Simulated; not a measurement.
The volume per atom in a series of structures.

Cell A: Ag (fcc, Fm-3m), 1 atom in the cell, k-point mesh 26×26×26 on the run's own vectors.
```
Ag
1.0
    0.00000     2.07382     2.07382
    2.07382     0.00000     2.07382
    2.07382     2.07382     0.00000
Ag
1
Direct
  0.00000   0.00000   0.00000
```

Cell B: Ag (diamond, Fd-3m), 2 atoms in the cell; this is a structure built by hand that this text hasn't matched to a measured one, k-point mesh 18×18×18 on the run's own vectors.
```yaml
crystal:
  lattice:
    - [0.00000, 3.10996, 3.10996]
    - [3.10996, 0.00000, 3.10996]
    - [3.10996, 3.10996, 0.00000]
  atoms:
    - { symbol: Ag, position: [0.00000, 0.00000, 0.00000] }
    - { symbol: Ag, position: [0.25000, 0.25000, 0.25000] }
```

Plane-wave PAW calculations with the program, its default PAW set. Each column's cells are at rest at that level. The structures are the rest points that the relaxations reached, not proven lowest. The meshes named are those of the closing points.

Values (Å³):

```tsv
system	PBE	r2SCAN (own geometry)
A	17.84	17.29
B	30.08	28.32
```

With PBE the value of B exceeds that of A by 12.24 Å³. With r2SCAN (own geometry) the value of B exceeds that of A by 11.03 Å³.
